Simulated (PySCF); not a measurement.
# Mass spectrum arithmetic for [Cr(CO)4]+

Species: [Cr(CO)4]+ (`[O+]#[C-]->[Cr+](<-[C-]#[O+])(<-[C-]#[O+])<-[C-]#[O+]`) [sextet].

Calculated for natural abundance.

(1) Molar mass and exact mass?

(2) What cluster does the ion itself show when like nominal masses merge?

(3) Which singly substituted isotopologues are there?

(4) Elemental analysis, calculated?

(5) What resolving power m/Δm just matches the spacing of the species with one 53Cr and with one 13C?

(6) What share of all these ions is the monoisotopic species?

Results:

(1) For [C4CrO4]+, with standard atomic weights, 4 × 15.999 + 4 × 12.011 + 1 × 51.996 = 164.036 g/mol. From the most abundant isotopes (16O, 12C, 52Cr), 4 × 15.994915 + 4 × 12.000000 + 1 × 51.940508 = 163.9202 u for neutral atoms; the ion's mass is 163.9196 u once 1 electron mass (0.000549 u) is taken off.

(2) 
```json
{"nominal mass": "162", "m/z (centroid)": "161.9252", "relative intensity": "5.2"}
{"nominal mass": "163", "m/z (centroid)": "162.9285", "relative intensity": "0.2"}
{"nominal mass": "164", "m/z (centroid)": "163.9196", "relative intensity": "100.0"}
{"nominal mass": "165", "m/z (centroid)": "164.9207", "relative intensity": "15.8"}
{"nominal mass": "166", "m/z (centroid)": "165.9199", "relative intensity": "4.2"}
{"nominal mass": "167", "m/z (centroid)": "166.9233", "relative intensity": "0.3"}
```

Cut off at 0.1 %. Abundances used (%; other tables differ somewhat): 16O 99.757, 17O 0.038, 18O 0.205; 12C 98.93, 13C 1.07; 50Cr 4.345, 52Cr 83.789, 53Cr 9.501, 54Cr 2.365.

(3) Intensity in % of the monoisotopic species:

| isotope | mass shift (u) | m/z | intensity (%) |
| --- | --- | --- | --- |
| 50Cr | -1.99446 | 161.9252 | 5.19 |
| 53Cr | +1.00014 | 164.9198 | 11.34 |
| 13C | +1.00335 | 164.9230 | 4.33 |
| 17O | +1.00422 | 164.9238 | 0.15 |
| 54Cr | +1.99837 | 165.9180 | 2.82 |
| 18O | +2.00425 | 165.9239 | 0.82 |

Species under 0.02 % are left out.

(4) O 39.01 %, C 29.29 %, Cr 31.70 %.

(5) They lie 0.00321 u apart at mass 164.92, so m/Δm is about 51000.

(6) 0.99757^4 × 0.9893^4 × 0.83789 = 79.48 %.

Run time: the PBE0-D3(BJ)/def2-SVP geometry optimisation behind this (9 atoms in its input) needed 88 s on one thread (processor not recorded).
